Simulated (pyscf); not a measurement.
This saddle point was located with ωB97X-D3(BJ)/def2-SVP in PySCF.

```xyz
6

C     -0.5093     1.2397    -0.2899
N      0.3277     2.5905    -0.6977
C     -0.7548     2.2791    -1.3352
H      0.7729     2.0305     0.1225
H     -0.0462     0.2915    -0.5816
H     -1.0618     1.2938     0.6537
```
Charge 0, spin multiplicity 1.

Surface: singlet, charge 0. Lowest wavenumbers (cm⁻¹): 782i, 638, 789, 904, 939.

Task: What reaction is this the transition state of?

Result: C⁻≡N⁺–CH₃ ⇌ cyclic C₂H₃N (SMILES [C]1CN1) [singlet], a rearrangement read from left to right: C–H broken and C–C, H–N formed. At CCSD(T)/def2-TZVPP + ΔMP2(QZVPP) it lies +81.0 kcal/mol from the left side and +27.5 kcal/mol from the right (each side as separated species at their lowest minima found). The same reactants have a lower exit, to H₃C–C≡N (barrier +39.0 kcal/mol at ωB97M-D3(BJ), against +81.9 kcal/mol here). C⁻≡N⁺–CH₃ lies 22.5 kcal/mol over its isomer H₃C–C≡N, and others may lie lower still (electronic energy, ωB97M-D3(BJ)). cyclic C₂H₃N (SMILES [C]1CN1) [singlet] lies 74.8 kcal/mol over its isomer H₃C–C≡N, and others may lie lower still (electronic energy, ωB97M-D3(BJ)). One saddle was located; it need not be the lowest between these sides. The CCSD(T) − MP2 part came from the unnamed code, without density fitting, on the same reference.
